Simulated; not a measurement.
in.yaml

```yaml
crystal:
  periodic: [false, false, false]
  atoms:
    - {symbol: W, position_ang: [0.000000, 0.000000, 0.000000]}
    - {symbol: H, position_ang: [0.000000, 0.000000, 1.689971]}
basis:
  gaussian: {orbitals: def2-mTZVP}
magnetization: {spin_polarized: false, initial_magnetization: 2}
correlation: {method: ccsdt_q_b, electrons: outside_noble_gas}
output: {forces: true}
```

```sh
$ dft run in.yaml --threads 1 --pin off --events-out ev --progress --plain --max-ram 2393MiB
```

Task: One thing in this input was set wrong on purpose, beside settings that are merely unusual. What is the gravest fault, and what does the program do?

Result: Multiplicity of wrong parity. How the run ends: refused.
```
Error: a molecule whose nuclei and cores have a total charge of 15 cannot have a net charge of 0 together with 2 unpaired electrons
```

The calculation behind this (2 atoms in its input) lasted 0.03 s of wall time on one thread of Intel Xeon 6975P-C. The host was shared with other jobs. The program was a development build.
